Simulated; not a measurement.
Isomers of C3H6O2, relaxed with PBE0-D4/def2-TZVP; electronic energies, one conformer each and not always the lowest. Functionals use def2-TZVPP; CBS adds triple-zeta CCSD(T) − MP2 to the MP2 limit of def2-TZVPP and def2-QZVPP.

Task: Order them by energy at frozen-core CCSD(T)/CBS, lowest first. (Estimate.)
A. `OC1COC1`
B. `COC(C)=O`
C. `COC1CO1`

Result: B (0.0 kcal/mol), A (39.0 kcal/mol), C (45.3 kcal/mol).

Task: How do B3LYP, B2PLYP, B3LYP-D4, HF/CBS(def2) place them (kcal/mol, against `COC(C)=O`)? (Best estimate.)

Result: the program gave:
| isomer | B3LYP | B2PLYP | B3LYP-D4 | HF/CBS(def2) |
| --- | --- | --- | --- | --- |
| `OC1COC1` | 43.4 | 42.9 | 43.0 | 44.6 |
| `COC1CO1` | 47.1 | 47.1 | 47.2 | 49.7 |

B3LYP here is the variant with VWN-RPA as its local correlation; programs differ in this.

Wall times of runs on species here: CCSD(T)/def2-TZVPP single point (3 runs), 52 s to 3.4 min each. They ran on 4 threads of various Arm Neoverse and Intel Xeon processors. Shared hosts; development build.
